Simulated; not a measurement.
A nudged elastic band was laid between two geometries of C₂H₇Al (10 atoms, charge 0, multiplicity 1).

Level of theory: RKS PBE-D4/6-31G*.

- movable images: 5
- climbing image: yes
- spring: 5.0 eV/Å²
- optimiser: quadratic models (default)
- start path: through a guess of the saddle point
- force threshold: 0.05 eV/Å
- iteration limit: 60
- end points: relaxed

Initial state:

```xyz
10
Properties=species:S:1:pos:R:3
Al 0.126 -0.088 0.456
H -0.224 -0.305 2.018
C 2.026 0.032 -0.064
H 2.570 -0.889 0.218
H 2.182 0.195 -1.144
H 2.529 0.857 0.476
C -1.373 0.036 -0.819
H -1.931 -0.919 -0.856
H -2.103 0.801 -0.494
H -1.065 0.280 -1.850
```

Final state:

```xyz
10
Properties=species:S:1:pos:R:3
Al -1.210 -1.164 0.790
H 1.644 0.187 1.427
C 2.018 0.244 0.393
H 2.142 -0.774 -0.009
H 1.310 0.806 -0.235
H 2.993 0.756 0.390
C -1.494 -0.168 -0.936
H -2.490 -0.381 -1.374
H -1.435 0.931 -0.801
H -0.742 -0.437 -1.705
```

Task: Which bonds break or form, and what moves?

Result: Bonds broken: Al1–H2, Al1–C3. Bonds formed: H2–C3. C2H7Al becomes CH3Al + CH4.

Task: Give the energies along the band, and the barrier.

Result: The run converged. The highest image is number 2 of 0 to 6, 2.83 eV above the first end and 2.00 eV above the last; the last end lies 0.83 eV above the first. Neighbouring images differ by up to 2.8 eV, so the band resolves the path poorly. A vibrational analysis at the climbing image gives 2 clearly imaginary modes (1117i, 105i cm⁻¹): a point of higher order, so a lower path passes nearby. The orbitals stay closed-shell, which can raise the energy where a bond breaks towards radicals; this wasn't checked here.

| image | path coordinate (Å) | energy (eV) | Al1–H2 (Å) | Al1–C3 (Å) | H2–C3 (Å) |
| --- | --- | --- | --- | --- | --- |
| 0 | 0.00 | 0.00 | 1.62 | 1.97 | 3.08 |
| 1 | 1.63 | 0.04 | 1.61 | 1.96 | 3.07 |
| 2 | 3.27 | 2.83 | 1.60 | 2.29 | 1.78 |
| 3 | 4.11 | 1.02 | 2.12 | 2.84 | 1.13 |
| 4 | 4.96 | 0.84 | 2.86 | 3.53 | 1.11 |
| 5 | 5.81 | 0.83 | 3.05 | 3.61 | 1.10 |
| 6 | 6.66 | 0.83 | 3.22 | 3.54 | 1.10 |

Task: What is the geometry of the highest image?

Result: 
```xyz
10
Properties=species:S:1:pos:R:3:forces:R:3
Al -0.392 0.021 0.965 -0.01 0.01 -0.03
H 1.019 0.176 1.705 0.02 -0.01 -0.01
C 1.719 0.076 0.075 -0.03 -0.01 0.02
H 1.692 -0.904 -0.437 -0.01 0.01 0.00
H 1.610 0.901 -0.652 0.00 0.00 0.00
H 2.674 0.177 0.611 0.03 0.01 0.00
C -1.253 -0.098 -0.827 0.01 -0.03 0.01
H -1.921 -0.976 -0.869 0.00 0.00 0.00
H -1.891 0.789 -0.985 0.00 0.01 0.00
H -0.520 -0.162 -1.648 0.00 0.00 0.00
```

The band took 15 iterations and about 2.4 core-minutes.

Time of the run: 2.4 min on 1 thread of Arm Neoverse V1, with other jobs on the host, peak memory 0.12 GiB.
